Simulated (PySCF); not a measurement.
Excitations are Tamm–Dancoff values on a coarser integration grid. The basis has no diffuse functions, so Rydberg states are missing or too high.

## C$_{2}$H$_{5}$, SMILES `[CH2+]C` (charge 1, multiplicity 1)

These are ωB97X-D3(BJ)/def2-TZVP // PBE0-D3(BJ)/def2-TZVP (PySCF) values and carry that method's errors. The geometry is the open (classical) form of the ethyl cation, probably a saddle point, and not the hydrogen-bridged structure that is the cation's true minimum. All values, including the adiabatic ionisation and reorganisation energies, refer to this open form.

```
Item                                                                       Value
------------------------------------------------  ------------------------------
HOMO                                                                   -20.38 eV
LUMO                                                                    -8.22 eV
HOMO–LUMO gap                                                           12.16 eV
S1 excitation (TDA)                                                      5.40 eV
S1 oscillator strength                                                     0.003
brightest of the four lowest singlets (TDA)                              8.14 eV
T1 excitation (TDA)                                                      4.73 eV
S1–T1 gap (TDA)                                                          0.68 eV
vertical ionisation energy (Delta-SCF)                                  20.95 eV
adiabatic ionisation energy (no zero-point term)                        19.72 eV
hole reorganisation energy (four-point)                             260.7 kJ/mol
total energy                                                         -78.9236 Ha
cost                                              around 15 core-seconds (rough)
```

Bonded distances (Å): C1–C2 1.401, C1–H3 1.091, C1–H4 1.091, C2–H5 1.117, C2–H6 1.117, C2–H7 1.085. Bond angles (°): C2–C1–H3 120.3, C2–C1–H4 122.9, H3–C1–H4 116.8, C1–C2–H5 106.8, C1–C2–H6 107.1, C1–C2–H7 118.1, H5–C2–H6 95.0, H5–C2–H7 113.6, H6–C2–H7 113.6.
Charge +1, spin multiplicity 1.
